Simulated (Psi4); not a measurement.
# N2O (nitrous oxide): r2SCAN/6-311+G(d,p) (sweep point 7)

Aim: the vertical singlet–triplet gap of N2O (nitrous oxide) at r2SCAN/6-311+G** (sweep point 7), from 2 runs. 

Program for the calculation: Psi4 1.11.

4 further runs of the same task are left out: 4 set aside as unsound or not needed.

## Step 1: Starting point

N2O: 3 atoms, total charge 0, spin state singlet. As SMILES, `N#[N+][O-]`. The coordinates come from a PBE0-D4/def2-TZVP relaxation.

Bond lengths: N1–N2 1.118 Å, N2–O3 1.174 Å. Angles: N1–N2–O3 180.0°.

## Step 2: The energy at r2SCAN/6-311+G(d,p) (sweep point 7)

job.in reads:

```
memory 1.6 GB

molecule {
  0 1
  N     -0.96697286     1.89218277    -0.31728502
  N     -0.01587370     0.03118048    -0.00529123
  O      0.98284656    -1.92336325     0.32257625
  units bohr
  symmetry c1
}

set {
  basis                6-311+G**
  reference            rks
  puream               true
  scf_type             pk
  dft_radial_points    99
  dft_spherical_points 590
  d_convergence        1e-10
  e_convergence        1e-10
}

result, w = energy("r2scan", return_wfn=True)
```

Launch:

```console
$ psi4 -n 1 job.in job.out
```

job.out:

```text
Psi4 1.11 release

   => Loading Basis Set <=

    Name: 6-311+G**
    Role: ORBITAL
    Keyword: BASIS

         ---------------------------------------------------------
                                   SCF
                              RKS Reference
                        1 Threads,   1525 MiB Core
         ---------------------------------------------------------

  ==> Geometry <==

    Molecular point group: c1
    Full point group: C1v

    Geometry (in Bohr), charge = 0, multiplicity = 1:

       Center              X                  Y                   Z               Mass
    ------------   -----------------  -----------------  -----------------  -----------------
         N            0.000059869207     0.000073414150     2.247362541015    14.003074004430
         N            0.000059869207     0.000073414150     0.134246533660    14.003074004430
         O           -0.000104827435    -0.000128543828    -2.085028205246    15.994914619570

  Running in c1 symmetry.

  Rotational constants: A = 391335714.79660  B =      0.42843  C =      0.42843 [cm^-1]
  Rotational constants: A = 11731949584206.10156  B =  12844.01758  C =  12844.01756 [MHz]
  Nuclear repulsion =   61.347861697462967

  Charge       = 0
  Multiplicity = 1
  Electrons    = 22
  Nalpha       = 11
  Nbeta        = 11

  ==> Algorithm <==

  SCF Algorithm Type is PK.
  DIIS enabled.
  MOM disabled.
  Fractional occupation disabled.
  Guess Type is SAD.
  Energy threshold   = 1.00e-10
  Density threshold  = 1.00e-10
  Integral threshold = 1.00e-12

  ==> Primary Basis <==

  Basis Set: 6-311+G**
    Blend: 6-311+G**
    Number of shells: 30
    Number of basis functions: 66
    Number of Cartesian functions: 69
    Spherical Harmonics?: true
    Max angular momentum: 2

  ==> DFT Potential <==

   => LibXC <=

    Version 7.1.2

   => Composite Functional: R2SCAN <=

    r2SCAN Meta-GGA XC Functional  (0.1021/acs.jpclett.0c02405)

    Deriv               =              1
    GGA                 =           TRUE
    Meta                =           TRUE

    Exchange Hybrid     =          FALSE
    MP2 Hybrid          =          FALSE

   => Exchange Functionals <=

    1.0000   XC_MGGA_X_R2SCAN

   => Correlation Functionals <=

    1.0000   XC_MGGA_C_R2SCAN

   => LibXC Density Thresholds  <==

    XC_MGGA_C_R2SCAN:  1.00E-15
    XC_MGGA_X_R2SCAN:  1.00E-11

   => Molecular Quadrature <=

    Radial Scheme          =       TREUTLER
    Pruning Scheme         =           NONE
    Nuclear Scheme         =       TREUTLER

    Blocking Scheme        =         OCTREE
    BS radius alpha        =              1
    Pruning alpha          =              1
    Radial Points          =             99
    Spherical Points       =            590
    Total Points           =         170999
    Total Blocks           =           1306
    Max Points             =            256
    Max Functions          =             66
    Weights Tolerance      =       1.00E-15

  ==> Integral Setup <==

  Using in-core PK algorithm.
   Calculation information:
      Number of atoms:                   3
      Number of AO shells:              30
      Number of primitives:             57
      Number of atomic orbitals:        69
      Number of basis functions:        66

      Integral cutoff                 1.00e-12
      Number of threads:                 1

  Performing in-core PK
  Using 4890732 doubles for integral storage.
  We computed 105040 shell quartets total.
  Whereas there are 108345 unique shell quartets.

  ==> DiskJK: Disk-Based J/K Matrices <==

    J tasked:                  Yes
    K tasked:                   No
    wK tasked:                  No
    Memory [MiB]:              414
    Schwarz Cutoff:          1E-12

  Cached 100.0% of DFT collocation blocks in 0.712 [GiB].

  Minimum eigenvalue in the overlap matrix is 5.3339007173E-05.
  Reciprocal condition number of the overlap matrix is 9.0919457598E-06.
    Using symmetric orthogonalization.

  ==> Pre-Iterations <==

  SCF Guess: Superposition of Atomic Densities via on-the-fly atomic UHF (no occupation information).

   -------------------------
    Irrep   Nso     Nmo
   -------------------------
     A         66      66
   -------------------------
    Total      66      66
   -------------------------

  ==> Iterations <==

                        Total Energy        Delta E     RMS |[F,P]|

   @RKS iter SAD:  -184.39855893570561   -1.84399e+02   0.00000e+00
   @RKS iter   1:  -184.53305790469054   -1.34499e-01   7.92287e-03 DIIS/ADIIS
   @RKS iter   2:  -184.34950033629647    1.83558e-01   1.23504e-02 DIIS/ADIIS
   @RKS iter   3:  -184.51827326265976   -1.68773e-01   7.97707e-03 DIIS/ADIIS
   @RKS iter   4:  -184.62496570815654   -1.06692e-01   2.30790e-03 DIIS/ADIIS
   @RKS iter   5:  -184.63284479827425   -7.87909e-03   5.43401e-04 DIIS/ADIIS
   @RKS iter   6:  -184.63337624276443   -5.31444e-04   3.62826e-05 DIIS
   @RKS iter   7:  -184.63337849358689   -2.25082e-06   6.06935e-06 DIIS
   @RKS iter   8:  -184.63337855802536   -6.44385e-08   9.78914e-07 DIIS
   @RKS iter   9:  -184.63337855960842   -1.58306e-09   7.97660e-08 DIIS
   @RKS iter  10:  -184.63337855962115   -1.27329e-11   1.52007e-08 DIIS
   @RKS iter  11:  -184.63337855962138   -2.27374e-13   8.90986e-10 DIIS
   @RKS iter  12:  -184.63337855962141   -2.84217e-14   6.68417e-11 DIIS
  Energy and wave function converged.

  ==> Post-Iterations <==

   Electrons on quadrature grid:
      Ntotal   =   21.9999999750 ; deviation = -2.503e-08

    Orbital Energies [Eh]
    ---------------------

    Doubly Occupied:

       1A    -19.058920     2A    -14.386051     3A    -14.254096
       4A     -1.227195     5A     -1.063930     6A     -0.577341
       7A     -0.540628     8A     -0.540628     9A     -0.445200
      10A     -0.322033    11A     -0.322033

    Virtual:

      12A     -0.046566    13A     -0.046566    14A      0.016652
      15A      0.115411    16A      0.115411    17A      0.119156
      18A      0.160733    19A      0.171784    20A      0.194363
      21A      0.194363    22A      0.262291    23A      0.296668
      24A      0.296668    25A      0.345334    26A      0.372857
      27A      0.616700    28A      0.712209    29A      0.712209
      30A      0.830099    31A      0.830099    32A      0.840917
      33A      0.903641    34A      1.076935    35A      1.081300
      36A      1.081300    37A      1.192929    38A      1.294278
      39A      1.592762    40A      1.592762    41A      1.610354
      42A      1.610355    43A      1.732137    44A      2.092093
      45A      2.092094    46A      2.524521    47A      2.524521
      48A      2.689050    49A      2.781060    50A      2.781060
      51A      3.289950    52A      3.435056    53A      3.435056
      54A      3.784015    55A      3.784015    56A      4.019107
      57A      4.019107    58A      4.052964    59A      4.429812
      60A      4.634555    61A      5.058022    62A      5.058022
      63A      5.804221    64A     35.217701    65A     36.340466
      66A     50.048914

    Final Occupation by Irrep:
              A
    DOCC [    11 ]
    NA   [    11 ]
    NB   [    11 ]

  @RKS Final Energy:  -184.63337855962141

   => Energetics <=

    Nuclear Repulsion Energy =             61.3478616974629674
    One-Electron Energy =                -372.0567790822481697
    Two-Electron Energy =                 148.3102663781642150
    DFT Exchange-Correlation Energy =     -22.2347275530004183
    Empirical Dispersion Energy =           0.0000000000000000
    VV10 Nonlocal Energy =                  0.0000000000000000
    Total Energy =                       -184.6333785596214057

Computation Completed

Properties will be evaluated at   0.000000,   0.000000,   0.000000 [a0]

Properties computed using the SCF density matrix

 Multipole Moments:

 ------------------------------------------------------------------------------------
     Multipole            Electronic (a.u.)      Nuclear  (a.u.)        Total (a.u.)
 ------------------------------------------------------------------------------------

 L = 1.  Multiply by 2.5417464519 to convert [e a0] to [Debye]
 Dipole X            :          0.0000185           -0.0000005            0.0000181
 Dipole Y            :          0.0000227           -0.0000006            0.0000221
 Dipole Z            :         -0.0143132           -0.0089621           -0.0232753
 Magnitude           :                                                    0.0232753

 ------------------------------------------------------------------------------------

	total time  =         19 seconds =       0.32 minutes

    Psi4 run time: 0:00:18.93
```

Wall time 21 s (1 thread of AMD EPYC 7R43 (Zen 3), shared host); peak memory 0.97 GiB.

(Part 1 of 2 ends here.)
